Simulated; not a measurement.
System: hcp Ti. Method: LC-ωPBE (PAW).

Input file:

Input:
```yaml
crystal:
  lattice:
    - [1.4502555606, -2.5119163149, 0.0]
    - [1.4502555606, 2.5119163149, 0.0]
    - [0.0, 0.0, 4.5703697578]
  atoms:
    - { symbol: Ti, position: [0.3333333333, 0.6666666667, 0.25] }
    - { symbol: Ti, position: [0.6666666667, 0.3333333333, 0.75] }
basis:
  ecutwfc: 460
  ecutrho_ratio: 4
  xc_grid: 2
kpoints:
  mp_grid: { grid: [12, 12, 6] }
hamiltonian:
  xc: lc_wpbe
  dispersion: none
  pseudopotentials: { kind: paw }
scf:
  occupations: { method: fermi_dirac, width: 0.05 }
  convergence: { dr2_threshold: 0.0000000002 }
output:
  forces: true
  stress: true
  eigenvalues: true
```

The run printed, among other lines:

```
WARN output.stress: scf.exx.energy_threshold = 1e-6 eV is looser than the 2e-8 eV advised for a stress under a hybrid functional (1e-8 eV for each atom of the …
Crystal: 2 atoms, lattice volume = 33.299 Å³
Basis set: ecut = 460 eV, 723 PW (Γ), exchange–correlation on 48×48×64 points (8 copies of the dense FFT grid, shifted against one another)
Bands: 16, of which v1, the nominal top of the filled ones, is band 12 counted from 1 (11 counted from 0)
Symmetry: 24 space group operations
Space group: P63/mmc (ITA 194), of the structure as read, at distance tolerance 3.2e-5 Å
k-points: 76 of 864
SCF iter   1: F=—  HF=-4999.319872 eV  |F-HF|=—  |Δ(HF+E_count)|=         —  Δρ=5.18e-3  dr2=4.15e-3
SCF iter   2: F=—  HF=-4999.319879 eV  |F-HF|=—  |Δ(HF+E_count)|=   7.30e-6  Δρ=2.73e-3  dr2=1.28e-3
  ...
SCF 1 converged in 7 iterations: F = -4999.320023 eV  dr2 = 1.10e-11
Crystal: 2 atoms, lattice volume = 33.299 Å³
Initial density: handed on by an earlier stage of this run
  ...
Crystal: 2 atoms, lattice volume = 33.299 Å³
SCF 6 converged in 6 iterations: F = -4998.205182 eV  dr2 = 5.68e-12
Crystal: 2 atoms, lattice volume = 33.299 Å³
SCF 7 converged in 6 iterations: F = -4998.207816 eV  dr2 = 5.36e-12
Crystal: 2 atoms, lattice volume = 33.299 Å³
SCF 8 converged in 5 iterations: F = -4998.209551 eV  dr2 = 1.33e-10
Crystal: 2 atoms, lattice volume = 33.299 Å³
SCF 9 converged in 16 iterations: F = -4998.212998 eV  dr2 = 7.97e-11
Crystal: 2 atoms, lattice volume = 33.299 Å³
SCF 10 converged in 6 iterations: F = -4998.213425 eV  dr2 = 8.36e-12
Crystal: 2 atoms, lattice volume = 33.299 Å³
SCF 11 converged in 6 iterations: F = -4998.217456 eV  dr2 = 1.46e-11
Crystal: 2 atoms, lattice volume = 33.299 Å³
Crystal: 2 atoms, lattice volume = 33.299 Å³
Crystal: 2 atoms, lattice volume = 33.299 Å³
SCF iter   3: F=—  HF=-4998.220870 eV  |F-HF|=—  |Δ(HF+E_count)|=   8.39e-9  Δρ=8.91e-7  dr2=7.46e-10
SCF iter   4: F=-4998.220870 eV  HF=-4998.220870 eV  |F-HF|=4.55e-12  |Δ(HF+E_count)|=   2.37e-9  Δρ=1.91e-7  dr2=8.73e-11
SCF 14 converged in 4 iterations: F = -4998.220870 eV  dr2 = 8.73e-11
Free energy (F): -4998.220870 eV
Internal energy: -4998.219852 eV  (E = F + TS)
E sigma→0 (E₀):  -4998.220361 eV
Fermi energy:    14.813164 eV
--- Forces (eV/Å), atoms counted from 1 ---
  atom   1  Ti     0.00000000    -0.00000000    -0.00000000
  atom   2  Ti     0.00000000     0.00000000     0.00000000
--- Stress (GPa, compression-positive) ---
       -0.020786      -0.000000       0.000000
       -0.000000      -0.020786      -0.000000
        0.000000      -0.000000      -0.024548
  P = ⅓ Tr σ = -0.0220 GPa (-0.220 kbar)
```

The PAW data were made under PBE.

Note: the run warned that the count of filled bands differs between k points.

Cost on a shared machine: roughly 7 core-minutes.
